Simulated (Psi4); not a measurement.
**PBE/6-31G (sweep point 3) run of AlH3O (AlH2(OH))**

Aim: the vertical ionisation energy of AlH3O (AlH2(OH)) at PBE/6-31G (sweep point 3), from 2 runs. 

The results are computed with Psi4 1.11.

## 1. The molecule

AlH3O has 5 atoms, charge 0, and is taken as a singlet. As SMILES, `[H][Al]([H])[OH]`. The shape comes from GFN2-xTB, which is rough for such elements, and wasn't checked as a minimum.

Bond lengths: Al1–O4 1.636 Å, Al1–H2 1.532 Å, Al1–H3 1.531 Å, O4–H5 0.949 Å. Angles: Al1–O4–H5 179.6°, H2–Al1–O4 120.0°, H3–Al1–O4 120.0°, H2–Al1–H3 120.0°.

## 2. The energy at PBE/6-31G (sweep point 3)

input.in reads:

```
memory 1600 mb

molecule mol {
  0 1
  Al     0.271770     0.451120    -0.109270
  H      1.798980     0.417230    -0.221380
  H     -0.481020     1.769010    -0.311810
  O     -0.555450    -0.920030     0.226660
  H     -1.034280    -1.717330     0.415800
  symmetry c1
}

set globals {
  basis 6-31G
  reference rks
  puream true
  scf_type pk
  dft_radial_points 99
  dft_spherical_points 590
}

result, w = energy('pbe', return_wfn=True)
print_variables()
```

The run is started by

```sh
$ psi4 input.in input.out -n 1
```

input.out:

```text
[...]
  Running in c1 symmetry.
[...]
  Nuclear repulsion =   53.319648554988760
[...]
  Multiplicity = 1
[...]
  Nalpha       = 12
  Nbeta        = 12
[...]
    Number of basis functions: 28
[...]
   @RKS iter   1:  -318.91922903018582   -1.69229e-01   2.94206e-02 DIIS/ADIIS
[...]
   @RKS iter   7:  -319.18905083517490   -6.08410e-08   6.58955e-07 DIIS
[...]
    Orbital Energies [Eh]
    ---------------------
    Doubly Occupied:
       1A    -55.386716     2A    -18.748718     3A     -3.942984
       4A     -2.549019     5A     -2.544772     6A     -2.541838
       7A     -0.883275     8A     -0.490890     9A     -0.337353
      10A     -0.289532    11A     -0.273912    12A     -0.232720
[...]
  @RKS Final Energy:  -319.18905083517490
   => Energetics <=
    Nuclear Repulsion Energy =             53.3196485549887598
    One-Electron Energy =                -548.5383106959632187
    Two-Electron Energy =                 204.2128780738679552
    DFT Exchange-Correlation Energy =     -28.1832667680683784
    Empirical Dispersion Energy =           0.0000000000000000
    VV10 Nonlocal Energy =                  0.0000000000000000
    Total Energy =                       -319.1890508351748963
[...]
 Multipole Moments:
 ------------------------------------------------------------------------------------
     Multipole            Electronic (a.u.)      Nuclear  (a.u.)        Total (a.u.)
 ------------------------------------------------------------------------------------
 L = 1.  Multiply by 2.5417464519 to convert [e a0] to [Debye]
 Dipole X            :         -0.3460688            0.0632259           -0.2828429
 Dipole Y            :         -0.5742718            0.1018853           -0.4723865
 Dipole Z            :          0.1406235           -0.0305793            0.1100442
 Magnitude           :                                                    0.5614792
[...]
```

Run time: 6.3 s. Hardware: 1 thread of AMD EPYC 7R43 (Zen 3), shared host; peak memory 0.41 GiB.

## 3. The doublet cation at the same level

calc.inp reads:

```
memory 1.6 GB

molecule m {
  1 2
  Al     0.271770     0.451120    -0.109270
  H      1.798980     0.417230    -0.221380
  H     -0.481020     1.769010    -0.311810
  O     -0.555450    -0.920030     0.226660
  H     -1.034280    -1.717330     0.415800
  symmetry c1
}

set globals {
  basis 6-31G
  reference uks
  puream true
  scf_type pk
  dft_radial_points 99
  dft_spherical_points 590
  maxiter 150
}

energy('pbe')
```

The run is started by

```sh
$ psi4 -i calc.inp -o calc.out -n 1
```

calc.out:

```text
[...]
  Running in c1 symmetry.
[...]
  Nuclear repulsion =   53.319648554988760
[...]
  Multiplicity = 2
[...]
  Nalpha       = 12
  Nbeta        = 11
[...]
    Number of basis functions: 28
[...]
   @UKS iter   1:  -318.55558561677213    1.94414e-01   2.82642e-02 DIIS/ADIIS
[...]
   @UKS iter  11:  -318.82355547844850   -5.58873e-09   1.79425e-07 DIIS
[...]
   @S^2 Observed:                7.563403598E-01
[...]
    Orbital Energies [Eh]
    ---------------------
    Alpha Occupied:
       1A    -55.684446     2A    -19.059185     3A     -4.238734
       4A     -2.843100     5A     -2.840252     6A     -2.839868
       7A     -1.182659     8A     -0.776409     9A     -0.632225
      10A     -0.597279    11A     -0.557281    12A     -0.545407
    Alpha Virtual:
      13A     -0.289336    14A     -0.236875    15A     -0.170492
      16A     -0.102708    17A     -0.100591    18A     -0.094742
      19A     -0.046798    20A     -0.022093    21A      0.025442
      22A      0.592156    23A      0.621873    24A      0.628855
      25A      0.637637    26A      0.688590    27A      1.029833
[...]
  @UKS Final Energy:  -318.82355547844850
   => Energetics <=
    Nuclear Repulsion Energy =             53.3196485549887598
    One-Electron Energy =                -541.5477289087793906
    Two-Electron Energy =                 197.2552940630900480
    DFT Exchange-Correlation Energy =     -27.8507691877479431
    Empirical Dispersion Energy =           0.0000000000000000
    VV10 Nonlocal Energy =                  0.0000000000000000
    Total Energy =                       -318.8235554784484975
[...]
 Multipole Moments:
 ------------------------------------------------------------------------------------
     Multipole            Electronic (a.u.)      Nuclear  (a.u.)        Total (a.u.)
 ------------------------------------------------------------------------------------
 L = 1.  Multiply by 2.5417464519 to convert [e a0] to [Debye]
 Dipole X            :          0.0750535            0.0632259            0.1382794
 Dipole Y            :          0.1227779            0.1018853            0.2246632
 Dipole Z            :         -0.0306227           -0.0305793           -0.0612020
 Magnitude           :                                                    0.2708144
[...]
```

Run time: 11 s. Hardware: 1 thread of AMD EPYC 7R43 (Zen 3), shared host; peak memory 0.42 GiB.

## 4. Results

At PBE/6-31G (sweep point 3):

| quantity | value |
| --- | --- |
| singlet AlH3O: total energy | -319.18905 Eh |
| singlet AlH3O: dipole moment | 1.43 D |
| singlet AlH3O: HOMO energy | -6.33 eV |
| singlet AlH3O: LUMO energy | -1.44 eV |
| singlet AlH3O: HOMO–LUMO gap | 4.90 eV |
| doublet cation: total energy | -318.82356 Eh |
| doublet cation: HOMO energy (highest over α and β) | -14.84 eV |
| doublet cation: LUMO energy (lowest over α and β) | -13.55 eV |
| doublet cation: ⟨S²⟩ | 0.756 |
| vertical ionisation energy (to the doublet cation) | 9.946 eV |

**Reading.** The vertical ionisation energy comes to 9.95 eV (960 kJ/mol). −ε(HOMO) before ionisation, 6.33 eV, is 3.61 eV below this ionisation energy.
